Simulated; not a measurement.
## How the high-frequency dielectric constant of α-phase B moves with the method

No measured value is used here.

```json
[
 {"level (code)": "LDA", "value": "9.24 ± 0.03", "cell (Å³/atom)": "6.99"},
 {"level (code)": "PBE", "value": "9.38 ± 0.03", "cell (Å³/atom)": "7.24"},
 {"level (code)": "PBEsol", "value": "___", "cell (Å³/atom)": "7.15"},
 {"level (code)": "r²SCAN", "value": "9.02", "cell (Å³/atom)": "7.22"}
]
```

Question: Some entries are withheld; supply them.

Answer: 
- PBEsol, value: 9.51 ± 0.03

For crystals that are not cubic the mean over three axes is given.  A ± on a computed value is a rough bar: the spread of its extrapolation, a floor set from checks against published values, or a statistical error. Each level is taken at its own relaxed cell. Cutoffs and k meshes differ between the levels. The program's density-functional and Hartree–Fock values are scalar-relativistic unless marked +SOC, with PAW data made under PBE.
